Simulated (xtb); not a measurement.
**C3H3F (SMILES C=C[C]F) at GFN2-xTB**

Aim: energy and gradient of C3H3F. 

The calculation is run with xtb 6.7.1.

9 further runs of the same task are left out: 9 set aside as unsound or not needed.

## Step 1: The molecule

The species is C3H3F (7 atoms), meant as a triplet with charge 0. As SMILES, `C=C[C]F`. One bond was lengthened or shortened from a relaxed shape.

Bond lengths: C1–C2 1.381 Å, C2–C3 1.354 Å, C3–F4 1.321 Å, C1–H5 1.074 Å, C1–H6 1.235 Å, C2–H7 1.081 Å. Angles: C1–C2–C3 125.0°, C2–C3–F4 129.5°, C1–C2–H7 119.1°, C3–C2–H7 115.9°, C2–C1–H5 121.2°, C2–C1–H6 120.2°, H5–C1–H6 118.6°.

## Step 2: Energy and gradient at GFN2-xTB

xtb.inp

```
$chrg 0
$spin 2
$end
```

in.coord

```
$coord angs
    -0.0844720     0.7225970    -0.3962330  C
     0.1854880    -0.2584230     0.5371270  C
    -0.0185620    -1.5841830     0.3518970  C
    -0.4964120    -2.2211930    -0.7022830  F
    -0.4887720     0.4764270    -1.3606130  H
     0.1376900     1.9089300    -0.1331300  H
     0.5911380     0.0272670     1.4972970  H
$end
```

Run with:

```
xtb in.coord --gfn 2 --grad -I xtb.inp > xtb.out 2> xtb.err
```

What it wrote:

```text
* xtb version 6.7.1
   ID    Z sym.   atoms
    1    6 C      1-3
    2    9 F      4
    3    1 H      5-7

           -------------------------------------------------
          |                Calculation Setup                |
           -------------------------------------------------

          program call               : xtb in.coord --gfn 2 --grad -I xtb.inp
          coordinate file            : in.coord
          omp threads                :                     1

           -------------------------------------------------
          |                 G F N 2 - x T B                 |
           -------------------------------------------------

      * Hamiltonian:
        H0-scaling (s, p, d)           1.850000    2.230000    2.230000
        zeta-weighting                 0.500000
      * Dispersion:
        s8                             2.700000
        a1                             0.520000
        a2                             5.000000
        s9                             5.000000
      * Repulsion:
        kExp                           1.500000    1.000000
        rExp                           1.000000
      * Coulomb:
        alpha                          2.000000
        third order                    shell-resolved
        anisotropic                    true
        a3                             3.000000
        a5                             4.000000
        cn-shift                       1.200000
        cn-exp                         4.000000
        max-rad                        5.000000

          ...................................................
          :                      SETUP                      :
          :.................................................:
          :  # basis functions                  19          :
          :  # atomic orbitals                  19          :
          :  # shells                           11          :
          :  # electrons                        22          :
          :  max. iterations                   250          :
          :  Hamiltonian                  GFN2-xTB          :
          :  restarted?                      false          :
          :  GBSA solvation                  false          :
          :  PC potential                    false          :
          :  electronic temp.          300.0000000     K    :
          :  accuracy                    1.0000000          :
          :  -> integral cutoff          0.2500000E+02      :
          :  -> integral neglect         0.1000000E-07      :
          :  -> SCF convergence          0.1000000E-05 Eh   :
          :  -> wf. convergence          0.1000000E-03 e    :
          :  Broyden damping             0.4000000          :
          :  net charge                          0          :
          :  unpaired electrons                  2          :
          ...................................................

 iter      E             dE          RMSdq      gap      omega  full diag
   1    -12.5905680 -0.125906E+02  0.454E+00    4.13       0.0  T
   2    -12.5960553 -0.548733E-02  0.328E+00    4.16       1.0  T
   3    -12.5814316  0.146237E-01  0.209E+00    4.23       1.0  T
   4    -12.6084717 -0.270401E-01  0.439E-01    4.12       1.0  T
   5    -12.6092039 -0.732241E-03  0.126E-01    4.18       1.0  T
   6    -12.6092787 -0.747526E-04  0.457E-02    4.15       1.0  T
   7    -12.6092779  0.778055E-06  0.196E-02    4.15       1.9  T
   8    -12.6092802 -0.234993E-05  0.541E-03    4.15       7.0  T
   9    -12.6092804 -0.201884E-06  0.122E-03    4.15      30.9  T
  10    -12.6092804 -0.785582E-08  0.288E-04    4.15     131.4  T
  11    -12.6092804 -0.168185E-09  0.454E-05    4.15     831.7  T

   *** convergence criteria satisfied after 11 iterations ***

         #    Occupation            Energy/Eh            Energy/eV
      -------------------------------------------------------------
         1        2.0000           -0.8420605             -22.9136
       ...           ...                  ...                  ...
         6        2.0000           -0.5464159             -14.8687
         7        2.0000           -0.5218084             -14.1991
         8        2.0000           -0.4976001             -13.5404
         9        2.0000           -0.4573993             -12.4465
        10        2.0000           -0.4517149             -12.2918
        11        1.0000           -0.3600772              -9.7982
        12        1.0000           -0.3344492              -9.1008 (HOMO)
        13                         -0.1819373              -4.9508 (LUMO)
        14                         -0.0146018              -0.3973
        15                          0.0769798               2.0947
        16                          0.1602894               4.3617
        17                          0.3076132               8.3706
       ...                                ...                  ...
        19                          0.5806742              15.8009
      -------------------------------------------------------------
                  HL-Gap            0.1525119 Eh            4.1501 eV
             Fermi-level           -0.3320447 Eh           -9.0354 eV

 transition dipole moment (au) for excitation:          11          12
     X       Y       Z
  -0.1060   0.0090   0.0422  total (au/Debye):    0.115   0.291
 dE (eV)             :    0.697
 oscillator strength :  0.31680E-03

 SCC (total)                   0 d,  0 h,  0 min,  0.003 sec
 SCC setup                      ...        0 min,  0.000 sec (  2.000%)
 Dispersion                     ...        0 min,  0.000 sec (  0.986%)
 classical contributions        ...        0 min,  0.000 sec (  0.408%)
 integral evaluation            ...        0 min,  0.000 sec ( 12.063%)
 iterations                     ...        0 min,  0.001 sec ( 48.336%)
 molecular gradient             ...        0 min,  0.001 sec ( 21.833%)
 printout                       ...        0 min,  0.000 sec ( 14.109%)

         :::::::::::::::::::::::::::::::::::::::::::::::::::::
         ::                     SUMMARY                     ::
         :::::::::::::::::::::::::::::::::::::::::::::::::::::
         :: total energy             -12.476511524716 Eh    ::
         :: gradient norm              0.086759225906 Eh/a0 ::
         :: HOMO-LUMO gap              4.150059759026 eV    ::
         ::.................................................::
         :: SCC energy               -12.609280165284 Eh    ::
         :: -> isotropic ES            0.005090014133 Eh    ::
         :: -> anisotropic ES          0.001077418684 Eh    ::
         :: -> anisotropic XC          0.004692231083 Eh    ::
         :: -> dispersion             -0.002638009631 Eh    ::
         :: repulsion energy           0.132768640568 Eh    ::
         :: add. restraining           0.000000000000 Eh    ::
         :: total charge              -0.000000000000 e     ::
         :::::::::::::::::::::::::::::::::::::::::::::::::::::

           -------------------------------------------------
          |                Property Printout                |
           -------------------------------------------------

    * Orbital Energies and Occupations

         #    Occupation            Energy/Eh            Energy/eV
      -------------------------------------------------------------
         1        2.0000           -0.8420605             -22.9136
         2        2.0000           -0.6474554             -17.6182
         3        2.0000           -0.6051820             -16.4678
         4        2.0000           -0.5765717             -15.6893
         5        2.0000           -0.5482842             -14.9196
         6        2.0000           -0.5464159             -14.8687
         7        2.0000           -0.5218084             -14.1991
         8        2.0000           -0.4976001             -13.5404
         9        2.0000           -0.4573993             -12.4465
        10        2.0000           -0.4517149             -12.2918
        11        1.0000           -0.3600772              -9.7982
        12        1.0000           -0.3344492              -9.1008 (HOMO)
        13                         -0.1819373              -4.9508 (LUMO)
        14                         -0.0146018              -0.3973
        15                          0.0769798               2.0947
        16                          0.1602894               4.3617
        17                          0.3076132               8.3706
        18                          0.4151515              11.2968
        19                          0.5806742              15.8009
      -------------------------------------------------------------
                  HL-Gap            0.1525119 Eh            4.1501 eV
             Fermi-level           -0.3320447 Eh           -9.0354 eV

     #   Z          covCN         q      C6AA      α(0)
     1   6 C        2.776    -0.075    29.852     8.949
     2   6 C        2.887    -0.025    28.619     8.771
     3   6 C        1.777     0.066    29.551     8.788
     4   9 F        0.785    -0.129    10.526     3.832
     5   1 H        0.926     0.058     2.227     2.334
     6   1 H        0.858     0.036     2.516     2.485
     7   1 H        0.926     0.068     2.105     2.269

 Mol. C6AA /au·bohr⁶  :        571.564134
 Mol. C8AA /au·bohr⁸  :      13472.438408
 Mol. α(0) /au        :         37.426704

Wiberg/Mayer (AO) data.
largest (>0.10) Wiberg bond orders for each atom

 ---------------------------------------------------------------------------
     #   Z sym  total        # sym  WBO       # sym  WBO       # sym  WBO
 ---------------------------------------------------------------------------
     1   6 C    3.708 --     2 C    1.449     5 H    0.978     6 H    0.960
                             3 C    0.273
     2   6 C    3.982 --     3 C    1.528     1 C    1.449     7 H    0.949
     3   6 C    3.014 --     2 C    1.528     4 F    1.170     1 C    0.273
     4   9 F    1.289 --     3 C    1.170
     5   1 H    0.997 --     1 C    0.978
     6   1 H    0.998 --     1 C    0.960
     7   1 H    0.995 --     2 C    0.949
 ---------------------------------------------------------------------------

Topologies differ in total number of bonds
Writing topology from bond orders to xtbtopo.mol

molecular dipole:
                 x           y           z       tot (Debye)
 q only:        0.154       0.438       0.282
   full:        0.132       0.490       0.213       1.398
molecular quadrupole (traceless):
                xx          xy          yy          xz          yz          zz
 q only:        0.337      -0.734      -1.643       0.256      -1.376       1.306
  q+dip:       -0.711      -0.414      -0.528       0.752      -1.165       1.239
   full:        0.277      -0.678      -1.468       0.242      -1.293       1.191

           -------------------------------------------------
          | TOTAL ENERGY              -12.476511524716 Eh   |
          | GRADIENT NORM               0.086759225906 Eh/α |
          | HOMO-LUMO GAP               4.150059759026 eV   |
           -------------------------------------------------

------------------------------------------------------------------------
------------------------------------------------------------------------
 total:
 * wall-time:     0 d,  0 h,  0 min,  0.009 sec
 *  cpu-time:     0 d,  0 h,  0 min,  0.009 sec
 * ratio c/w:     1.000 speedup
 SCF:
 * wall-time:     0 d,  0 h,  0 min,  0.003 sec
 *  cpu-time:     0 d,  0 h,  0 min,  0.003 sec
 * ratio c/w:     1.000 speedup
```

Standard error:

```text
normal termination of xtb
```

It took 0.03 s on 1 thread of Intel Xeon Platinum 8375C at 2.90GHz (Ice Lake), shared host.

## Step 3: What came out

At GFN2-xTB:

| quantity | value |
| --- | --- |
| total energy | -12.47651 Eh |
| dipole moment | 1.40 D |
| HOMO energy (partly filled) | -9.10 eV |
| LUMO energy | -4.95 eV |
| dispersion energy | -6.93 kJ/mol |
| largest force on an atom | 3.360 eV/Å |
| mean polarisability (D4 model) | 37.4 bohr³ |

**Reading.** Mulliken charges run from -0.13 on F4 to +0.07 on H7.
